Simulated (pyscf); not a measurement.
This saddle point was located with ωB97X-D3(BJ)/def2-SVP in PySCF.

```xyz
11

O      0.1680    -0.4072     0.6553
Si    -0.6054     0.5792    -0.7561
O     -0.5207    -0.7792    -1.7919
O     -2.2748     0.7126    -0.8907
H     -0.1670    -1.3084     0.7514
H      0.3823     1.4808    -1.3922
H      0.3491    -0.9342    -2.1731
H     -2.5929     0.1472    -1.6050
O     -0.7205     1.6110     0.7855
H     -0.2721     0.4348     1.2364
H     -1.6382     1.8670     0.9438
```
Charge 0, spin multiplicity 1.

Surface: singlet, charge 0. Lowest wavenumbers (cm⁻¹): 803i, 94, 295, 299, 350.

### Question
What reaction is this the transition state of?

### Answer
H₂O (SMILES O) + HO–SiH(OH)–OH (SMILES O[SiH](O)O) ⇌ HO–SiH(OH)–OH (SMILES O[SiH](O)O) + H₂O (SMILES O), a four-centre exchange read from left to right: H–O, O–Si broken and O–Si, H–O formed. At ωB97M-D3(BJ)/def2-TZVP it lies +87.3 kJ/mol from the left side and +87.3 kJ/mol from the right (each side as separated species at their lowest minima found). On the reactant side the descent ends in a bound adduct (not fully relaxed), 37.6 kJ/mol under the separated species and 125.8 kJ/mol under the saddle at ωB97X-D3(BJ)/def2-TZVP. This saddle need not be the lowest for this exchange.
